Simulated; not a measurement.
## Structure relaxation of KSb2

Computed with an electronic-structure code, DFT PBE, scalar-relativistic, plane waves, PAW. Cutoff 420 eV, Γ-centred k mesh, Gaussian smearing, no spin polarisation in the final step.

The start puts KSb2 on the sites of a reported Ca2As cell (I4/mmm, No. 139), with K in place of As, Sb in place of Ca, at a guessed volume.

```
CELL_PARAMETERS angstrom
-2.57309 2.57309 8.64736
2.57309 -2.57309 8.64736
2.57309 2.57309 -8.64736
ATOMIC_POSITIONS crystal
K 0.13500 0.13500 0.00000
K 0.86500 0.86500 0.00000
Sb 0.50000 0.00000 0.50000
Sb 0.00000 0.50000 0.50000
Sb 0.32800 0.32800 0.00000
Sb 0.67200 0.67200 0.00000
```

Cell and atoms relax at zero pressure; the relaxation can't lower the symmetry of the start. After a coarse first stage the cell is made exact in the group found at 0.06 Å.

Formation energies are uncorrected and refer to the elements' standard structures at the same level.

(1) Which crystal results?

(2) What are its volume, energy, density and gap?

Answers

(1) It keeps I4/mmm (No. 139), but not the shape of the type it started on. Conventional cell: a = 4.873 Å, c = 17.761 Å. K has 9 Sb at 3.57–3.89 Å; around Sb on Wyckoff site c (2 atoms of the primitive cell) lie 4 Sb at 3.21 Å, 4 Sb at 3.45 Å and 4 K at 3.89 Å; Sb on Wyckoff site e (2 atoms of the primitive cell) has 4 Sb at 3.21 Å, 5 K at 3.57–3.76 Å and 1 Sb at 4.18 Å.

```xyz
6
Lattice="-2.4366 2.4366 8.8804 2.4366 -2.4366 8.8804 2.4366 2.4366 -8.8804" Properties=species:S:1:pos:R:3 pbc="T T T"
K     0.0000    0.0000    3.0333
K     0.0000    0.0000   14.7276
Sb    0.0000    2.4366    0.0000
Sb    2.4366    0.0000    0.0000
Sb    0.0000    0.0000    6.7892
Sb    0.0000    0.0000   10.9717
```

(2) The volume per atom is 35.15 Å³, the density is 4.45 g/cm³ and the energy over the elements is -0.18 eV/atom. The gap on the 12×12×12 mesh is 0 eV (a metal).

The final run used a 12×12×12 mesh on its 6-atom cell and 0.10 eV smearing. For metals, differences of a few meV/atom aren't resolved. Spin–orbit coupling is left out. Symmetry constrained the relaxation, so the result can be a saddle point.

Cost: 3 runs of about 10 core-minutes in all, on Arm Neoverse V2 (shared hosts).